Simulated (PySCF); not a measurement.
C4H6NO (doublet state).
Cartesian coordinates in Å at the GFN2-xTB level; atoms count from 1:
```xyz
12
C4H6NO angstrom
C     -0.7009    1.1548   -0.0219
C     -0.0724   -0.2254   -0.1060
C      1.3847   -0.2872   -0.1317
N      2.1819    0.5328    0.3396
C     -0.7687   -1.3895    0.4819
O     -0.7544   -1.1729   -0.8917
H     -1.7848    1.0692   -0.0236
H     -0.3672    1.6470    0.8880
H     -0.3914    1.7509   -0.8773
H      3.1803    0.3826    0.2611
H     -1.7150   -1.2261    0.9856
H     -0.1909   -2.2369    0.8348
```

The hyperfine couplings belong to this conformer and change with its torsions.

As a line formula: `[H]/N=[C]/[C@]1(C)CO1` [radical].

Computed with UKS B3LYP, pcH-1 on C H N O, non-relativistic, mean-field spin-orbit, GIAO in PySCF 2.14.0. One conformer (not necessarily the lowest) at the GFN2-xTB geometry, without solvent, vibrations or thermal averaging. Couplings are sensitive to structure, and on GFN2-xTB geometries they can be far from those on DFT ones. The SCF solution wasn't tested for stability.

**Question.** Give the principal g shifts and their parts.

**Answer.** 
```tsv
Δg (ppm)	1	2	3
relativistic mass correction	-179	-179	-179
gauge correction	35	13	-35
orbital Zeeman/spin–orbit	-3135	-34	791
total	-3279	-200	577
```

So g = 1.99904, 2.00212, 2.00290 and g_iso = 2.00135; the tensor is rhombic: the two nearest values differ by 20 % of g3 − g1. 

**Question.** What effective moment and Curie constant follow for a powder?

**Answer.** With the mean of g² = 4.0054 and S(S+1) = 0.75: μ_eff = √(⟨g²⟩S(S+1)) = 1.733 μB and χT = 0.12505·⟨g²⟩·S(S+1) = 0.376 cm³ K/mol (cgs; spin-Hamiltonian part alone).

**Question.** At 94.093 GHz, how far is the centre of the isotropic spectrum from where a free electron (g = 2.002319) resonates?

**Answer.** B = hν/(g μB) with μB/h = 13.99624 MHz/mT gives 3357.47 mT for the free electron and 3359.10 mT at g_iso, 1.62 mT higher.

**Question.** In a frozen sample, at which fields do the three g values resonate at 9.5, 34, 94 and 263 GHz (hyperfine left aside), and which band first spreads them over more than twice a line width of 1.0 mT?

**Answer.** 
```tsv
band	GHz	B(g3) mT	B(g2) mT	B(g1) mT	spread mT
X	9.5	338.89	339.02	339.54	0.65
Q	34.0	1212.86	1213.33	1215.19	2.34
W	94.0	3353.19	3354.49	3359.66	6.47
J	263.0	9381.79	9385.43	9399.89	18.10
```

The spread grows in proportion to the frequency. Q band is the first where it exceeds 2.0 mT.

Largest spin populations (Mulliken): C3 (+0.72) and N4 (+0.17).

The HOMO–LUMO gaps are 4.99 eV among the α and 5.78 eV among the β orbitals.

Run time: the PySCF run behind this (12 atoms in its input) needed 29 s on one thread of Arm Neoverse V2, with a peak memory of 0.75 GiB. The host was shared, so the time is rough.
